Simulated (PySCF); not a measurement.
# H2NO (SMILES N[O]) at UPBE/STO-3G

What is the energy change on altering one bond length of H2NO at UPBE/STO-3G? 

The calculation is run with PySCF 2.14.0.

12 further runs of the same task are left out: 3 that didn't finish, 9 set aside as unsound or not needed.

## 1. The molecule

H2NO has 4 atoms, charge 0, and is taken as a doublet. SMILES: `N[O]`. The shape is that of a GFN2-xTB optimisation.

Bond lengths: N1–O2 1.277 Å, N1–H3 1.017 Å, N1–H4 1.017 Å. Angles: O2–N1–H3 118.4°, O2–N1–H4 118.4°, H3–N1–H4 119.4°.

## 2. A single-point energy at UPBE/STO-3G

Input file start.xyz:

```xyz
4
H2NO
N     -0.015110     0.041110    -0.107550
O      0.804330     0.357230     0.819800
H     -0.968410     0.390510    -0.050090
H      0.179190    -0.788850    -0.662160
```

Input file input.py:

```python
# N[O]
from pyscf import gto, dft

system = gto.M(
    atom='start.xyz',
    charge=0,
    verbose=3,
    spin=1,
    max_memory=1860,
    basis='sto-3g',
)

mf = dft.UKS(system, xc='pbe')
mf.conv_tol = 1e-10
mf.grids.level = 5
mf.kernel()
if not mf.converged:
    mf = mf.newton().run(mf.mo_coeff, mf.mo_occ)

energy = mf.e_tot
print(f'total energy: {energy:.8f} hartree')
```

On the command line:

```console
$ OMP_NUM_THREADS=1 python input.py
```

Standard output:

```text
converged SCF energy = -129.152870328921  <S^2> = 0.75045681  2S+1 = 2.0004568
total energy: -129.15287033 hartree
```

Run time: 2.5 s. Hardware: 1 thread of Arm Neoverse V1, shared host; peak memory 0.18 GiB.

## 3. The distorted shape, same level

Input file run.py:

```python
from pyscf import gto, dft

mol = gto.Mole()
mol.atom = '''
N   -0.364841   1.534999   0.890722
O    0.454599   1.851119   1.818072
H   -1.318141   1.884399   0.948182
H    0.179190  -0.788850  -0.662160
'''
mol.spin = 1
mol.max_memory = 1860
mol.charge = 0
mol.basis = 'sto-3g'
mol.verbose = 3
mol.build()

mf = dft.UKS(mol)
mf.xc = 'pbe'
mf.grids.level = 5
mf.conv_tol = 1e-10
mf.kernel()
if not mf.converged:
    mf = mf.newton().run(mf.mo_coeff, mf.mo_occ)

etot = mf.e_tot
print('E = %.10f Eh' % etot)
```

On the command line:

```console
$ OMP_NUM_THREADS=1 python run.py
```

Standard output:

```text
converged SCF energy = -129.031135294028  <S^2> = 1.3006671  2S+1 = 2.4905157
E = -129.0311352940 Eh
```

Wall time 3 s (1 thread of Arm Neoverse V1, shared host); peak memory 0.18 GiB.

## 4. Summary of results

Level: UPBE/STO-3G.

| quantity | value |
| --- | --- |
| first shape: total energy | -129.15287 Eh |
| first shape: dipole moment | 2.09 D |
| first shape: HOMO energy (highest over α and β) | -0.64 eV |
| first shape: LUMO energy (lowest over α and β) | 1.55 eV |
| first shape: ⟨S²⟩ | 0.750 |
| distorted shape: total energy | -129.03114 Eh |
| distorted shape: dipole moment | 1.45 D |
| distorted shape: HOMO energy (highest over α and β) | -2.09 eV |
| distorted shape: LUMO energy (lowest over α and β) | -0.70 eV |
| distorted shape: ⟨S²⟩ | 1.301 |
| energy change with the N1–H4 bond stretched from 1.017 to 2.847 Å | 3.313 eV |

With the N1–H4 bond stretched from 1.017 to 2.847 Å the energy rises by 3.31 eV (76 kcal/mol). The first shape isn't relaxed at this level, so the change isn't measured from a minimum. The minimal basis adds a large error of its own. ⟨S²⟩ (distorted shape) is 1.30 where a pure doublet has 0.75: the reference is spin-contaminated.
